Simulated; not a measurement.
Stretching the Si1–O2 bond in SiO (multiplicity 1 held). Energies count from the point at 1.513 Å.


R- and RO- levels are restricted; in cc, def2 and unpolarised 6-31G sets they are followed outwards from rest. U- levels take the lowest unrestricted solution at each point, which mixes spins at long bonds. Active spaces are followed from rest. Curves can end on different states.

Correlated levels freeze the cores.

Run with Gaussian orbitals.

Energies in kcal/mol.

```tsv
R (Å)	R-HF/cc-pV(T+d)Z	U-PBE/cc-pV(T+d)Z	U-r2SCAN/cc-pV(T+d)Z	R-B3LYP/cc-pV(T+d)Z	CASSCF(10,8)/cc-pV(T+d)Z	FIC-MRCISD+Q on CASSCF(10,8)/cc-pV(T+d)Z
1.211	102.9	121.2	116.5	115.0	121.2	119.6
1.362	13.2	23.6	20.9	20.3	22.7	22.2
1.513	0.0	0.0	0.0	0.0	0.0	0.0
1.664	20.7	9.0	11.7	12.2	10.7	10.6
1.816	54.7	31.0	36.4	37.4	34.8	33.8
2.043	110.8	70.0	78.5	80.7	76.2	72.8
2.270	157.8	105.0	112.9	121.0	113.1	106.7
2.648	196.8	143.9	148.7	174.1	155.1	145.7
3.026	212.9	166.2	168.2	210.9	175.4	166.6
3.480	221.4	180.5	178.6	239.1	182.6	180.5
4.086	225.9	188.8	184.1	253.8	183.4	181.7
4.842	227.6	192.2	186.6	260.6	183.8	182.3
6.053	228.2	193.7	187.6	264.6	184.0	182.6
```

Doubts at one or more of the structures used: a restricted determinant that unrestricted orbitals would lower (R-HF/cc-pV(T+d)Z, R-B3LYP/cc-pV(T+d)Z); a spin-contaminated determinant (U-PBE/cc-pV(T+d)Z, U-r2SCAN/cc-pV(T+d)Z).
